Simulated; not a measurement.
The input, for the program:

```yaml
crystal:
  periodic: [false, false, false]
  atoms:
    - {symbol: P, position_ang: [0.000000, -0.054969, 0.006033]}
    - {symbol: H, position_ang: [0.000000, 0.940426, -1.019523]}
    - {symbol: H, position_ang: [0.000000, 0.748763, 0.834122]}
basis:
  gaussian: {orbitals: "6-31++G**", fitting: {mean_field: def2-universal-jkfit}}
total_charge: 1
correlation: {method: sc_nevpt2, electrons: all, active_space: {window: {electrons: 2, orbitals: 2}, states: [{multiplicity: 1, weights: [1, 1]}], root: 5}}
```

```sh
$ dft run in.yaml --threads 1 --pin off --events-out ev --progress --plain --max-ram 2393MiB
```

(1) One thing in this input was set wrong on purpose, beside settings that are merely unusual. What is the gravest fault, and what does the program do?

## Answers

(1) Root beyond the states. How the run ends: refused.
```
Error: the active space averages no state 5, counted from zero
```

Time and hardware: the run behind this (3 atoms in its input) lasted 0.03 s of wall time on one thread of Arm Neoverse V2. The host was shared, so the time is rough. The program was a development build.
